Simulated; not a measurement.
# CH₆OSi: a torsion, relaxed point by point, part 3 of 4

Wanted for CH₆OSi: a torsion, relaxed point by point.

Gaussian bases.

**18. Turn 40°, PBE-D4/def2-TZVPP**

Contents of input.yaml:

```yaml
crystal:
  periodic: [false, false, false]
  atoms:
    - { symbol: C, position_ang: [1.66317432, 0.20328715, 0.3032361] }
    - { symbol: O, position_ang: [0.46460872, 0.41726711, -0.4006914] }
    - { symbol: Si, position_ang: [-0.99629909, -0.21389037, -0.00631862] }
    - { symbol: H, position_ang: [1.70180826, -0.79792197, 0.74777879] }
    - { symbol: H, position_ang: [2.49776072, 0.30579291, -0.39324737] }
    - { symbol: H, position_ang: [1.78551159, 0.94241212, 1.10220003] }
    - { symbol: H, position_ang: [-0.80837636, -1.39793985, 0.87977376] }
    - { symbol: H, position_ang: [-1.68637486, -0.60233567, -1.26021706] }
    - { symbol: H, position_ang: [-1.83349426, 0.78052261, 0.71819407] }
basis:
  gaussian: { orbitals: def2-TZVPP }
hamiltonian:
  xc: pbe
  dispersion: d4
```

Started as:

```console
$ dft run input.yaml --threads 4 --pin off --max-ram 10240MiB --backend cpu --events-out ev --progress --plain --runs-dir out
```

The log of the run, cut to the lines that bear on the results:

```text
Warning: RAYON_NUM_THREADS=4 ignored (pool sized by the plan → 4); use --threads N
[...]
Functional definition: PBE
[...]
973 factors; their error is unknown
[...]
mean field -11053.44060781 eV, -406.2064500459 hartree, gradient 6.4e-5 eV, S^2 0.000000; 0 other end points of the search recorded, 0 dependent functions left out
reference -11053.44064973 eV, -406.2064515862 hartree; 17, 17 occupied and 171, 171 virtual orbitals, 973 factors
Total energy: -11053.57056111 eV, -406.2112257417 hartree
```

It took 1.1 s on 4 threads of Arm Neoverse V1, shared host; peak memory 0.19 GiB.

**19. Turn 60°, PBE-D4/def2-TZVPP**

Contents of input.yaml:

```yaml
crystal:
  periodic: [false, false, false]
  atoms:
    - { symbol: C, position_ang: [1.66047093, 0.24398137, 0.33836696] }
    - { symbol: O, position_ang: [0.43475421, 0.51062328, -0.29550803] }
    - { symbol: Si, position_ang: [-0.99540825, -0.24076589, -0.02831649] }
    - { symbol: H, position_ang: [1.57475187, -0.55989701, 1.07862909] }
    - { symbol: H, position_ang: [2.40385656, -0.05041818, -0.40760371] }
    - { symbol: H, position_ang: [2.01542396, 1.1452185, 0.84581039] }
    - { symbol: H, position_ang: [-0.81991998, -1.28613475, 1.0199775] }
    - { symbol: H, position_ang: [-1.47598169, -0.87445502, -1.28337917] }
    - { symbol: H, position_ang: [-2.00896151, 0.74756179, 0.42283417] }
basis:
  gaussian: { orbitals: def2-TZVPP }
hamiltonian:
  xc: pbe
  dispersion: d4
```

Started as:

```console
$ dft run input.yaml --threads 4 --pin off --max-ram 10240MiB --backend cpu --events-out ev --progress --plain --runs-dir out
```

The log of the run, cut to the lines that bear on the results:

```text
Warning: RAYON_NUM_THREADS=4 ignored (pool sized by the plan → 4); use --threads N
[...]
Functional definition: PBE
[...]
973 factors; their error is unknown
[...]
mean field -11053.42632535 eV, -406.2059251750 hartree, gradient 4.8e-5 eV, S^2 0.000000; 0 other end points of the search recorded, 0 dependent functions left out
reference -11053.42636714 eV, -406.2059267111 hartree; 17, 17 occupied and 171, 171 virtual orbitals, 973 factors
Total energy: -11053.55594524 eV, -406.2106886183 hartree
```

It took 1.1 s on 4 threads of Arm Neoverse V1, shared host; peak memory 0.19 GiB.

**20. Turn 80°, PBE-D4/def2-TZVPP**

Contents of input.yaml:

```yaml
crystal:
  periodic: [false, false, false]
  atoms:
    - { symbol: C, position_ang: [1.63998433, 0.2748483, 0.37616536] }
    - { symbol: O, position_ang: [0.40094229, 0.60907051, -0.19913603] }
    - { symbol: Si, position_ang: [-0.98135187, -0.26037342, -0.05251923] }
    - { symbol: H, position_ang: [1.51835792, -0.23151512, 1.3407144] }
    - { symbol: H, position_ang: [2.21695682, -0.37774555, -0.28780071] }
    - { symbol: H, position_ang: [2.20740766, 1.19383124, 0.53622989] }
    - { symbol: H, position_ang: [-0.88598012, -1.15830901, 1.13368275] }
    - { symbol: H, position_ang: [-1.21638703, -1.10359804, -1.25602227] }
    - { symbol: H, position_ang: [-2.11068249, 0.68882609, 0.09898608] }
basis:
  gaussian: { orbitals: def2-TZVPP }
hamiltonian:
  xc: pbe
  dispersion: d4
```

Started as:

```console
$ dft run input.yaml --threads 4 --pin off --max-ram 10240MiB --backend cpu --events-out ev --progress --plain --runs-dir out
```

The log of the run, cut to the lines that bear on the results:

```text
Warning: RAYON_NUM_THREADS=4 ignored (pool sized by the plan → 4); use --threads N
[...]
Functional definition: PBE
[...]
973 factors; their error is unknown
[...]
mean field -11053.44083014 eV, -406.2064582165 hartree, gradient 6.4e-5 eV, S^2 0.000000; 0 other end points of the search recorded, 0 dependent functions left out
reference -11053.44087207 eV, -406.2064597572 hartree; 17, 17 occupied and 171, 171 virtual orbitals, 973 factors
Total energy: -11053.57078625 eV, -406.2112340153 hartree
```

It took 1.1 s on 4 threads of Arm Neoverse V1, shared host; peak memory 0.19 GiB.

**21. Turn 100°, PBE-D4/def2-TZVPP**

Contents of input.yaml:

```yaml
crystal:
  periodic: [false, false, false]
  atoms:
    - { symbol: C, position_ang: [1.62103035, 0.287035, 0.3944265] }
    - { symbol: O, position_ang: [0.38158082, 0.66283877, -0.15677981] }
    - { symbol: Si, position_ang: [-0.967394, -0.26753001, -0.06408468] }
    - { symbol: H, position_ang: [1.51472536, -0.05714551, 1.42998041] }
    - { symbol: H, position_ang: [2.0934011, -0.51048225, -0.19050581] }
    - { symbol: H, position_ang: [2.27880359, 1.15780479, 0.38449508] }
    - { symbol: H, position_ang: [-1.06214487, -0.89905505, 1.28298104] }
    - { symbol: H, position_ang: [-0.94638035, -1.36088002, -1.07572376] }
    - { symbol: H, position_ang: [-2.12432359, 0.62206689, -0.31627615] }
basis:
  gaussian: { orbitals: def2-TZVPP }
hamiltonian:
  xc: pbe
  dispersion: d4
```

Started as:

```console
$ dft run input.yaml --threads 4 --pin off --max-ram 10240MiB --backend cpu --events-out ev --progress --plain --runs-dir out
```

The log of the run, cut to the lines that bear on the results:

```text
Warning: RAYON_NUM_THREADS=4 ignored (pool sized by the plan → 4); use --threads N
[...]
Functional definition: PBE
[...]
973 factors; their error is unknown
[...]
mean field -11053.46558579 eV, -406.2073679697 hartree, gradient 4.8e-5 eV, S^2 0.000000; 0 other end points of the search recorded, 0 dependent functions left out
reference -11053.46562745 eV, -406.2073695008 hartree; 17, 17 occupied and 171, 171 virtual orbitals, 973 factors
Total energy: -11053.59603452 eV, -406.2121618722 hartree
```

Wall time 1.1 s (4 threads of Arm Neoverse V1, shared host); peak memory 0.19 GiB.

**22. Turn 0°, B2PLYP/def2-TZVPP**

Contents of input.yaml:

```yaml
crystal:
  periodic: [false, false, false]
  atoms:
    - { symbol: C, position_ang: [1.65297348, 0.1629023, 0.27371231] }
    - { symbol: O, position_ang: [0.48430101, 0.33929952, -0.4919405] }
    - { symbol: Si, position_ang: [-0.98628373, -0.18738099, 0.01420189] }
    - { symbol: H, position_ang: [1.86364769, -0.89906909, 0.44714879] }
    - { symbol: H, position_ang: [2.49058916, 0.59592996, -0.27543286] }
    - { symbol: H, position_ang: [1.57733726, 0.66634232, 1.24483349] }
    - { symbol: H, position_ang: [-0.97920598, -1.66287244, 0.2242038] }
    - { symbol: H, position_ang: [-1.95170724, 0.17678532, -1.04749827] }
    - { symbol: H, position_ang: [-1.36672165, 0.45632312, 1.30344136] }
basis:
  gaussian: { orbitals: def2-TZVPP }
hamiltonian:
  xc: { name: B2PLYP }
```

Started as:

```console
$ dft run input.yaml --threads 4 --pin off --max-ram 10240MiB --backend cpu --events-out ev --progress --plain --runs-dir out
```

The log of the run, cut to the lines that bear on the results:

```text
Warning: RAYON_NUM_THREADS=4 ignored (pool sized by the plan → 4); use --threads N
[...]
Functional definition: B2PLYP
[...]
1086 factors; integrals over basis functions are off by at most 1.0e-3 eV
[...]
mean field -11051.08467886 eV, -406.1198712540 hartree, gradient 7.0e-6 eV, S^2 0.000000; 0 other end points of the search recorded, 0 dependent functions left out
7 core orbitals not correlated: weight in the atoms' cores, before any rotation towards them, 1.000 or more for the frozen orbitals, at most 0.000 for the correlated occupied ones
reference -11051.08484230 eV, -406.1198772600 hartree; 10, 10 occupied and 171, 171 virtual orbitals, 1086 factors
second order -17.86137248 eV of doubles, -0.00000000 eV of singles
Total energy: -11055.90741286 eV, -406.2971034596 hartree
```

Run time: 2.5 s. Hardware: 4 threads of Arm Neoverse V1, shared host; peak memory 0.35 GiB.

**23. Turn 20°, B2PLYP/def2-TZVPP**

Contents of input.yaml:

```yaml
crystal:
  periodic: [false, false, false]
  atoms:
    - { symbol: C, position_ang: [1.65552701, 0.18058773, 0.28557966] }
    - { symbol: O, position_ang: [0.47657805, 0.37577678, -0.45819148] }
    - { symbol: Si, position_ang: [-0.98975676, -0.19809188, 0.00485684] }
    - { symbol: H, position_ang: [1.77762607, -0.86819767, 0.58096043] }
    - { symbol: H, position_ang: [2.50499848, 0.46634667, -0.33711883] }
    - { symbol: H, position_ang: [1.66507269, 0.80003618, 1.1897414] }
    - { symbol: H, position_ang: [-0.84580157, -1.56564723, 0.58063265] }
    - { symbol: H, position_ang: [-1.84752973, -0.21829823, -1.20234774] }
    - { symbol: H, position_ang: [-1.60989255, 0.6681266, 1.04612306] }
basis:
  gaussian: { orbitals: def2-TZVPP }
hamiltonian:
  xc: { name: B2PLYP }
```

Started as:

```console
$ dft run input.yaml --threads 4 --pin off --max-ram 10240MiB --backend cpu --events-out ev --progress --plain --runs-dir out
```

The log of the run, cut to the lines that bear on the results:

```text
Warning: RAYON_NUM_THREADS=4 ignored (pool sized by the plan → 4); use --threads N
[...]
Functional definition: B2PLYP
[...]
1087 factors; integrals over basis functions are off by at most 9.6e-4 eV
[...]
mean field -11051.07505919 eV, -406.1195177376 hartree, gradient 7.7e-6 eV, S^2 0.000000; 0 other end points of the search recorded, 0 dependent functions left out
7 core orbitals not correlated: weight in the atoms' cores, before any rotation towards them, 1.000 or more for the frozen orbitals, at most 0.000 for the correlated occupied ones
reference -11051.07522298 eV, -406.1195237568 hartree; 10, 10 occupied and 171, 171 virtual orbitals, 1087 factors
second order -17.85539712 eV of doubles, -0.00000000 eV of singles
Total energy: -11055.89618021 eV, -406.2966906670 hartree
```

Wall time 2.4 s (4 threads of Arm Neoverse V1, shared host); peak memory 0.35 GiB.

**24. Turn 40°, B2PLYP/def2-TZVPP**

Contents of input.yaml:

```yaml
crystal:
  periodic: [false, false, false]
  atoms:
    - { symbol: C, position_ang: [1.66317432, 0.20328715, 0.3032361] }
    - { symbol: O, position_ang: [0.46460872, 0.41726711, -0.4006914] }
    - { symbol: Si, position_ang: [-0.99629909, -0.21389037, -0.00631862] }
    - { symbol: H, position_ang: [1.70180826, -0.79792197, 0.74777879] }
    - { symbol: H, position_ang: [2.49776072, 0.30579291, -0.39324737] }
    - { symbol: H, position_ang: [1.78551159, 0.94241212, 1.10220003] }
    - { symbol: H, position_ang: [-0.80837636, -1.39793985, 0.87977376] }
    - { symbol: H, position_ang: [-1.68637486, -0.60233567, -1.26021706] }
    - { symbol: H, position_ang: [-1.83349426, 0.78052261, 0.71819407] }
basis:
  gaussian: { orbitals: def2-TZVPP }
hamiltonian:
  xc: { name: B2PLYP }
```

Started as:

```console
$ dft run input.yaml --threads 4 --pin off --max-ram 10240MiB --backend cpu --events-out ev --progress --plain --runs-dir out
```

The log of the run, cut to the lines that bear on the results:

```text
Warning: RAYON_NUM_THREADS=4 ignored (pool sized by the plan → 4); use --threads N
[...]
Functional definition: B2PLYP
[...]
1087 factors; integrals over basis functions are off by at most 1.0e-3 eV
[...]
mean field -11051.05482495 eV, -406.1187741427 hartree, gradient 1.0e-5 eV, S^2 0.000000; 0 other end points of the search recorded, 0 dependent functions left out
7 core orbitals not correlated: weight in the atoms' cores, before any rotation towards them, 1.000 or more for the frozen orbitals, at most 0.000 for the correlated occupied ones
reference -11051.05498992 eV, -406.1187802054 hartree; 10, 10 occupied and 171, 171 virtual orbitals, 1087 factors
second order -17.84348424 eV of doubles, -0.00000000 eV of singles
Total energy: -11055.87273066 eV, -406.2958289122 hartree
```

Run time: 2.5 s. Hardware: 4 threads of Arm Neoverse V1, shared host; peak memory 0.35 GiB.

**25. Turn 60°, B2PLYP/def2-TZVPP**

Contents of input.yaml:

```yaml
crystal:
  periodic: [false, false, false]
  atoms:
    - { symbol: C, position_ang: [1.66047093, 0.24398137, 0.33836696] }
    - { symbol: O, position_ang: [0.43475421, 0.51062328, -0.29550803] }
    - { symbol: Si, position_ang: [-0.99540825, -0.24076589, -0.02831649] }
    - { symbol: H, position_ang: [1.57475187, -0.55989701, 1.07862909] }
    - { symbol: H, position_ang: [2.40385656, -0.05041818, -0.40760371] }
    - { symbol: H, position_ang: [2.01542396, 1.1452185, 0.84581039] }
    - { symbol: H, position_ang: [-0.81991998, -1.28613475, 1.0199775] }
    - { symbol: H, position_ang: [-1.47598169, -0.87445502, -1.28337917] }
    - { symbol: H, position_ang: [-2.00896151, 0.74756179, 0.42283417] }
basis:
  gaussian: { orbitals: def2-TZVPP }
hamiltonian:
  xc: { name: B2PLYP }
```

Started as:

```console
$ dft run input.yaml --threads 4 --pin off --max-ram 10240MiB --backend cpu --events-out ev --progress --plain --runs-dir out
```

The log of the run, cut to the lines that bear on the results:

```text
Warning: RAYON_NUM_THREADS=4 ignored (pool sized by the plan → 4); use --threads N
[...]
Functional definition: B2PLYP
[...]
1087 factors; integrals over basis functions are off by at most 8.8e-4 eV
[...]
mean field -11051.04337031 eV, -406.1183531926 hartree, gradient 2.1e-6 eV, S^2 0.000000; 0 other end points of the search recorded, 0 dependent functions left out
7 core orbitals not correlated: weight in the atoms' cores, before any rotation towards them, 1.000 or more for the frozen orbitals, at most 0.000 for the correlated occupied ones
reference -11051.04353523 eV, -406.1183592535 hartree; 10, 10 occupied and 171, 171 virtual orbitals, 1087 factors
second order -17.83648607 eV of doubles, -0.00000000 eV of singles
Total energy: -11055.85938647 eV, -406.2953385222 hartree
```

It took 2.9 s on 4 threads of Arm Neoverse V1, shared host; peak memory 0.35 GiB.

**26. Turn 80°, B2PLYP/def2-TZVPP**

Contents of input.yaml:

```yaml
crystal:
  periodic: [false, false, false]
  atoms:
    - { symbol: C, position_ang: [1.63998433, 0.2748483, 0.37616536] }
    - { symbol: O, position_ang: [0.40094229, 0.60907051, -0.19913603] }
    - { symbol: Si, position_ang: [-0.98135187, -0.26037342, -0.05251923] }
    - { symbol: H, position_ang: [1.51835792, -0.23151512, 1.3407144] }
    - { symbol: H, position_ang: [2.21695682, -0.37774555, -0.28780071] }
    - { symbol: H, position_ang: [2.20740766, 1.19383124, 0.53622989] }
    - { symbol: H, position_ang: [-0.88598012, -1.15830901, 1.13368275] }
    - { symbol: H, position_ang: [-1.21638703, -1.10359804, -1.25602227] }
    - { symbol: H, position_ang: [-2.11068249, 0.68882609, 0.09898608] }
basis:
  gaussian: { orbitals: def2-TZVPP }
hamiltonian:
  xc: { name: B2PLYP }
```

Started as:

```console
$ dft run input.yaml --threads 4 --pin off --max-ram 10240MiB --backend cpu --events-out ev --progress --plain --runs-dir out
```

The log of the run, cut to the lines that bear on the results:

```text
Warning: RAYON_NUM_THREADS=4 ignored (pool sized by the plan → 4); use --threads N
[...]
Functional definition: B2PLYP
[...]
1087 factors; integrals over basis functions are off by at most 1.0e-3 eV
[...]
mean field -11051.05499514 eV, -406.1187803972 hartree, gradient 2.1e-6 eV, S^2 0.000000; 0 other end points of the search recorded, 0 dependent functions left out
7 core orbitals not correlated: weight in the atoms' cores, before any rotation towards them, 1.000 or more for the frozen orbitals, at most 0.000 for the correlated occupied ones
reference -11051.05516013 eV, -406.1187864606 hartree; 10, 10 occupied and 171, 171 virtual orbitals, 1087 factors
second order -17.84360217 eV of doubles, -0.00000000 eV of singles
Total energy: -11055.87293272 eV, -406.2958363375 hartree
```

It took 2.7 s on 4 threads of Arm Neoverse V1, shared host; peak memory 0.35 GiB.

**27. Turn 100°, B2PLYP/def2-TZVPP**

Contents of input.yaml:

```yaml
crystal:
  periodic: [false, false, false]
  atoms:
    - { symbol: C, position_ang: [1.62103035, 0.287035, 0.3944265] }
    - { symbol: O, position_ang: [0.38158082, 0.66283877, -0.15677981] }
    - { symbol: Si, position_ang: [-0.967394, -0.26753001, -0.06408468] }
    - { symbol: H, position_ang: [1.51472536, -0.05714551, 1.42998041] }
    - { symbol: H, position_ang: [2.0934011, -0.51048225, -0.19050581] }
    - { symbol: H, position_ang: [2.27880359, 1.15780479, 0.38449508] }
    - { symbol: H, position_ang: [-1.06214487, -0.89905505, 1.28298104] }
    - { symbol: H, position_ang: [-0.94638035, -1.36088002, -1.07572376] }
    - { symbol: H, position_ang: [-2.12432359, 0.62206689, -0.31627615] }
basis:
  gaussian: { orbitals: def2-TZVPP }
hamiltonian:
  xc: { name: B2PLYP }
```

Started as:

```console
$ dft run input.yaml --threads 4 --pin off --max-ram 10240MiB --backend cpu --events-out ev --progress --plain --runs-dir out
```

The log of the run, cut to the lines that bear on the results:

```text
Warning: RAYON_NUM_THREADS=4 ignored (pool sized by the plan → 4); use --threads N
[...]
Functional definition: B2PLYP
[...]
1087 factors; integrals over basis functions are off by at most 1.1e-3 eV
[...]
mean field -11051.07516930 eV, -406.1195217841 hartree, gradient 7.8e-6 eV, S^2 0.000000; 0 other end points of the search recorded, 0 dependent functions left out
7 core orbitals not correlated: weight in the atoms' cores, before any rotation towards them, 1.000 or more for the frozen orbitals, at most 0.000 for the correlated occupied ones
reference -11051.07533312 eV, -406.1195278041 hartree; 10, 10 occupied and 171, 171 virtual orbitals, 1087 factors
second order -17.85564735 eV of doubles, -0.00000000 eV of singles
Total energy: -11055.89635790 eV, -406.2966971971 hartree
```

Run time: 2.4 s. Hardware: 4 threads of Arm Neoverse V1, shared host; peak memory 0.35 GiB.

(Part 3 of 4 ends here.)
